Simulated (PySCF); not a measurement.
Input file for PySCF: R-HF/STO-3G on CH3F (SMILES CF), a point of a bond scan (R = 1.528 Å).

```python
from pyscf import gto, scf, dft, mp
from pyscf.data.elements import chemcore

mol = gto.M(
    atom='''
    C    -0.62647795    0.09105665    0.06073865
    F     0.87890538   -0.12774620   -0.08521213
    H    -0.90565264   -0.06687285    1.10338236
    H    -0.86462950    1.11200549   -0.24081309
    H    -1.14932132   -0.62077725   -0.57950621
    ''',
    basis='sto-3g',
    charge=0, spin=0, verbose=3, max_memory=1800)
mf = scf.RHF(mol)
mf.conv_tol = 1e-8
mf.max_cycle = 100
mf.kernel()
if not mf.converged:
    mf = mf.newton().run(mf.mo_coeff, mf.mo_occ)
```

Task: Predict the final total energy.

Result: -137.1519 hartree.
